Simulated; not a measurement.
System: rock-salt CaTe. Method: r²SCAN+SOC (PAW).

Settings: plane-wave cutoff 560 eV, 10×10×10 k mesh, Fermi–Dirac smearing 0.01 eV, PAW data made under PBE.

Properties against volume:

```json
[
 {"V (Å³/atom)": "30.513", "P (GPa)": "2.81", "direct gap at Γ (eV)": "3.077", "smallest gap on the k mesh (eV)": "1.494"},
 {"V (Å³/atom)": "31.162", "P (GPa)": "1.77", "direct gap at Γ (eV)": "3.104", "smallest gap on the k mesh (eV)": "1.561"},
 {"V (Å³/atom)": "31.812", "P (GPa)": "0.84", "direct gap at Γ (eV)": "3.128", "smallest gap on the k mesh (eV)": "1.624"},
 {"V (Å³/atom)": "32.461", "P (GPa)": "0.00", "direct gap at Γ (eV)": "3.149", "smallest gap on the k mesh (eV)": "1.682"},
 {"V (Å³/atom)": "33.110", "P (GPa)": "-0.76", "direct gap at Γ (eV)": "3.167", "smallest gap on the k mesh (eV)": "1.736"},
 {"V (Å³/atom)": "33.759", "P (GPa)": "-1.44", "direct gap at Γ (eV)": "3.182", "smallest gap on the k mesh (eV)": "1.787"},
 {"V (Å³/atom)": "34.408", "P (GPa)": "-2.06", "direct gap at Γ (eV)": "3.195", "smallest gap on the k mesh (eV)": "1.834"}
]
```

The fundamental gap (1.68 eV at the equilibrium volume, with added k points) lies elsewhere than Γ–Γ.
